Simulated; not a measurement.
## How the surface energy of the (110) face (lowest termination tried) of rock-salt KBr moves with the method

No measured value is used here.

```json
[
 {"level (code)": "PBE", "value (J/m²)": "(withheld)"},
 {"level (code)": "PBEsol", "value (J/m²)": "0.24"},
 {"level (code)": "r²SCAN", "value (J/m²)": "0.26"}
]
```

### Question
Fill in the missing entries.

### Answer

- PBE, value (J/m²): 0.22

Computed faces are unreconstructed. Each level is taken at its own relaxed cell. The program's density-functional and Hartree–Fock values are scalar-relativistic unless marked +SOC, with PAW data made under PBE.
